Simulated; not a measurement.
What a trial cell of ReOs₃ relaxes into

Computed with DFT PBE, scalar-relativistic, plane waves, PAW. Cutoff 420 eV, Γ-centred k mesh, Gaussian smearing, no spin polarisation in the final step.

The start puts ReOs₃ on the TiAl3 (D0_22) structure type (I4/mmm, No. 139), with Re in place of Ti, Os in place of Al, at a guessed volume.

```
Re Os
1.0
    -1.85736    1.85736    4.14890
     1.85736   -1.85736    4.14890
     1.85736    1.85736   -4.14890
Re Os
1 3
Cartesian
  0.0000 0.0000 0.0000
  0.0000 0.0000 4.1489
  1.8574 0.0000 2.0745
  0.0000 1.8574 2.0745
```

Steps on the 6×6×6 mesh (4 atoms). 4 of 5 steps are shown, and the free energy counts from the last. Trial steps that were taken back and renewals of the plane-wave basis can be among the rows.

```tsv
step	ΔF (meV/atom)	V (Å³/atom)	P (GPa)
1	126.7	14.31	6.98
2	4.6	14.62	-3.59
3	0.1	14.48	0.05
5	0.0	14.48	-0.05
```

A final relaxation ran on a 16×16×16 mesh. The relaxed crystal, I4/mmm (No. 139):

Space group I4/mmm (No. 139). a = 3.867 Å, b = 3.867 Å, c = 7.747 Å, α = 90.00°, β = 90.00°, γ = 90.00°
| atom | site | symmetry | x | y | z |
| --- | --- | --- | --- | --- | --- |
| Re | 2a | 4/mmm | 0.0000 | 0.0000 | 0.0000 |
| Os | 2b | 4/mmm | 0.5000 | 0.5000 | 0.0000 |
| Os | 4d | -4m2 | 0.5000 | 0.0000 | 0.2500 |

* Volume per atom: 14.48 Å³
* Density: 21.70 g/cm³
* Energy over the elements: 0.08 eV/atom
* Gap on the 16×16×16 mesh: 0 eV (a metal)

Energies over the elements count from the elements' standard structures at the same level, with no empirical corrections.

The final run used a 16×16×16 mesh on its 4-atom cell and 0.10 eV smearing. The k mesh leaves about 4 meV/atom of noise in metals. Spin–orbit coupling is left out.

Symmetry constrained the relaxation, so the result can be a saddle point.

Cost: 3 runs of about 4.4 core-minutes in all, on Intel Xeon Platinum 8259CL (Skylake/Cascade Lake) (shared hosts).